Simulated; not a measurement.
Equilibrium volume per atom (Å³/atom) of 20 elemental solids other than molecular ones, computed with PBE (plane waves, PAW) and with PBEsol (PAW). The set holds measured phases with no doubt noted on the run or the magnetic state but for the caveats below. 16 more of the class have both values but aren't in it, for one of these reasons: built or high-temperature cells, doubts on the run or the magnetic state, unlike cells, values of zero, layered or molecular crystals. Solids without a value at one level (not run, failed, or a magnetic order lost), or held back for tests, aren't counted.

All rows, in order of the shift (worked out from unrounded values):

```json
[
 {"solid": "hcp Tl", "PBE": "31.43", "PBEsol": "28.61", "shift (%)": "-9.0"},
 {"solid": "double-hcp La", "PBE": "37.13", "PBEsol": "33.96", "shift (%)": "-8.5"},
 {"solid": "hcp Cd", "PBE": "22.89", "PBEsol": "21.02", "shift (%)": "-8.2"},
 {"solid": "body-centred tetragonal In", "PBE": "27.47", "PBEsol": "25.55", "shift (%)": "-7.0"},
 {"solid": "hcp Zn", "PBE": "15.24", "PBEsol": "14.22", "shift (%)": "-6.7"},
 {"solid": "α-phase Ga", "PBE": "20.29", "PBEsol": "19.06", "shift (%)": "-6.1"},
 {"solid": "hcp Lu", "PBE": "29.10", "PBEsol": "27.48", "shift (%)": "-5.5"},
 {"solid": "white tin (β-Sn)", "PBE": "28.41", "PBEsol": "26.88", "shift (%)": "-5.4"},
 {"solid": "hcp Y", "PBE": "32.88", "PBEsol": "31.33", "shift (%)": "-4.7"},
 {"solid": "hcp Co", "PBE": "10.86", "PBEsol": "10.37", "shift (%)": "-4.5"},
 {"solid": "hcp Hf", "PBE": "22.53", "PBEsol": "21.61", "shift (%)": "-4.1"},
 {"solid": "hcp Sc", "PBE": "24.65", "PBEsol": "23.65", "shift (%)": "-4.1"},
 {"solid": "hcp Zr", "PBE": "23.39", "PBEsol": "22.46", "shift (%)": "-4.0"},
 {"solid": "hcp Ti", "PBE": "17.39", "PBEsol": "16.73", "shift (%)": "-3.8"},
 {"solid": "hcp Ru", "PBE": "13.77", "PBEsol": "13.32", "shift (%)": "-3.2"},
 {"solid": "hcp Tc", "PBE": "14.44", "PBEsol": "14.00", "shift (%)": "-3.0"},
 {"solid": "hcp Os", "PBE": "14.28", "PBEsol": "13.89", "shift (%)": "-2.7"},
 {"solid": "hcp Re", "PBE": "14.95", "PBEsol": "14.55", "shift (%)": "-2.7"},
 {"solid": "hcp Mg", "PBE": "22.95", "PBEsol": "22.51", "shift (%)": "-1.9"},
 {"solid": "hcp Be", "PBE": "7.91", "PBEsol": "7.84", "shift (%)": "-0.9"}
]
```

The shift from PBE to PBEsol has a median of -4.3 %, and eight in ten lie between -8.2 % and -2.6 %; PBEsol is the larger in 0 of 20.

The program's runs of these crystals have no spin polarisation, but for hcp Co.

Density-functional runs with spin start from parallel moments for hcp Co.

Spin–orbit coupling is left out, also for the solids with elements from indium on (body-centred tetragonal In, hcp Os, white tin (β-Sn), double-hcp La, hcp Tl, hcp Re, hcp Hf, hcp Lu); its size isn't shown.

Caveats: PBE's cell of hcp Tl is over a tenth larger than the published one, which is PBE's own overestimate for this phase. The program's density-functional and Hartree–Fock values are scalar-relativistic unless marked +SOC, with PAW data made under PBE.
